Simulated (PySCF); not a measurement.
**BH3O (SMILES BO) at M06-2X/STO-6G**

What is the vertical singlet–triplet gap of BH3O at M06-2X/STO-6G? 

The calculation is run with PySCF 2.14.0.

8 further runs of the same task are left out: 8 set aside as unsound or not needed.

### 1 The molecule

BH3O has 5 atoms, charge 0, and is taken as a singlet. SMILES: `BO`. The shape is that of a PBE0-D4/def2-TZVP optimisation.

Bond lengths: B1–O2 1.348 Å, B1–H3 1.196 Å, B1–H4 1.202 Å, O2–H5 0.961 Å. Angles: B1–O2–H5 113.5°, O2–B1–H3 116.8°, O2–B1–H4 120.7°, H3–B1–H4 122.5°.

### 2 The energy at M06-2X/STO-6G

Contents of input.py:

```python
# BO
from pyscf import gto, dft

mol = gto.Mole()
mol.atom = '''
B     -0.226600    -0.352800     0.074700
O      0.413500     0.801800     0.345900
H     -0.820300    -0.865500     0.977800
H     -0.190600    -0.828900    -1.028100
H      0.874000     1.171800    -0.411700
'''
mol.max_memory = 1860
mol.spin = 0
mol.verbose = 3
mol.basis = 'sto-6g'
mol.build()

mf = dft.RKS(mol, xc='m06-2x')
mf.conv_tol = 1e-10
mf.grids.level = 5
mf.kernel()
if not mf.converged:
    mf = mf.newton().run(mf.mo_coeff, mf.mo_occ)

e_tot = mf.e_tot
print('E = %.10f Eh' % e_tot)
```

Run with:

```sh
$ OMP_NUM_THREADS=1 python input.py
```

What it wrote:

```text
converged SCF energy = -101.473078778314
E = -101.4730787783 Eh
```

Run time: 2.9 s. Hardware: 1 thread of Arm Neoverse V1, shared host; peak memory 0.18 GiB.

### 3 The triplet, same level

Contents of run.py:

```python
from pyscf import gto, dft

mol = gto.Mole()
mol.atom = '''
B       -0.226600      -0.352800       0.074700
O        0.413500       0.801800       0.345900
H       -0.820300      -0.865500       0.977800
H       -0.190600      -0.828900      -1.028100
H        0.874000       1.171800      -0.411700
'''
mol.max_memory = 1860
mol.basis = 'sto-6g'
mol.spin = 2
mol.verbose = 3
mol.build()

myscf = dft.UKS(mol)
myscf.xc = 'm06-2x'
myscf.conv_tol = 1e-10
myscf.grids.level = 5
myscf.kernel()
if not myscf.converged:
    myscf = myscf.newton().run(myscf.mo_coeff, myscf.mo_occ)

energy = myscf.e_tot
print('E(%s) = %.9f' % ('M06-2X', energy))
```

Run with:

```sh
$ OMP_NUM_THREADS=1 python run.py
```

What it wrote:

```text
WARN: HOMO 0.0604178243447688 >= LUMO -0.314436480692602

WARN: HOMO 0.0363731302818743 >= LUMO -0.0656178493551822

WARN: HOMO -0.00475041772611595 >= LUMO -0.113818260084884

WARN: HOMO -0.0251453837182478 >= LUMO -0.108036949227846

WARN: HOMO -0.0221106502946214 >= LUMO -0.105513093325648

WARN: HOMO -0.0228885205657977 >= LUMO -0.106433457371952

WARN: HOMO -0.0229919184893288 >= LUMO -0.106569361417888

WARN: HOMO -0.0229904726914532 >= LUMO -0.106596726255328

WARN: HOMO -0.0229889663148753 >= LUMO -0.106591768600562

WARN: HOMO -0.0229891909574309 >= LUMO -0.10658999217419

WARN: HOMO -0.0229892787930726 >= LUMO -0.106589352324358

WARN: HOMO -0.0229892316712426 >= LUMO -0.106589432981642

converged SCF energy = -101.202067235838  <S^2> = 2.0012833  2S+1 = 3.0008554
E(M06-2X) = -101.202067236
```

Wall time 5.7 s (1 thread of Arm Neoverse V1, shared host); peak memory 0.19 GiB.

### 4 What came out

At M06-2X/STO-6G:

| quantity | value |
| --- | --- |
| singlet: total energy | -101.47308 Eh |
| singlet: dipole moment | 1.77 D |
| singlet: HOMO energy | -8.23 eV |
| singlet: LUMO energy | 4.39 eV |
| singlet: HOMO–LUMO gap | 12.62 eV |
| triplet: total energy | -101.20207 Eh |
| triplet: dipole moment | 2.18 D |
| triplet: HOMO energy (highest over α and β) | -0.63 eV |
| triplet: ⟨S²⟩ | 2.001 |
| vertical energy of the triplet above the singlet | 7.375 eV |

In words: At this shape the triplet lies 7.37 eV (170 kcal/mol) above the singlet. In a minimal basis such a difference can be off by several eV, whatever the method. Mulliken charges (triplet) run from -0.24 on O2 to +0.28 on H5.
